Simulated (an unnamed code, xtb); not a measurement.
**Loss of HF: C4H6F2 → C4H5F + HF**

Species: C4H6F2 `FC1CC(F)C1`, singlet; C4H5F `FC1C=CC1`, singlet; HF (hydrogen fluoride), singlet. 

Shapes, held fixed at every level: PBE0-D4/def2-TZVP. Programs: unnamed code, xtb 6.7.1. Electronic energies: no zero-point or thermal term.

```csv
level,kind,ΔE (kJ/mol),less CCSD(T)/CBS estimate,core time (sum over the molecules)
GFN2-xTB,semi-empirical,+188.5,+105.9,–
HF/def2-TZVPP,Hartree–Fock,+88.8,+6.2,–
PBE-D4/def2-TZVPP,GGA,+98.3,+15.7,19 s
r2SCAN-D4/def2-TZVPP,meta-GGA,+105.9,+23.3,36 s
B3LYP-D4/def2-TZVPP,global hybrid,+91.6,+9.0,35 s
wB97X-V/def2-TZVPP,range-separated hybrid,+112.9,+30.3,50 s
CCSD/def2-TZVPP,coupled cluster or CI,+90.2,+7.6,–
CCSD(T)/CBS estimate,coupled cluster or CI,+82.6,0.0,28 min
```

The highest level, CCSD(T)/CBS estimate, gives ΔE = +82.6 kJ/mol; the levels span +82.6 to +188.5. GFN2-xTB strays far from the other rows. The column of differences is taken from that level and isn't an error. No measured value is set beside it here. The CBS estimate extrapolates MP2 from def2-TZVPP and def2-QZVPP and adds CCSD(T) − MP2 in the triple-zeta set, cores frozen. Core time is wall time times threads, on shared x86 and Arm servers, and rough.

Hardware: 27 of the runs behind this, on 1 to 4 threads of various AMD EPYC, Arm Neoverse and Intel Xeon processors (where recorded). Some hosts were shared with other jobs. The unnamed code was a development build.
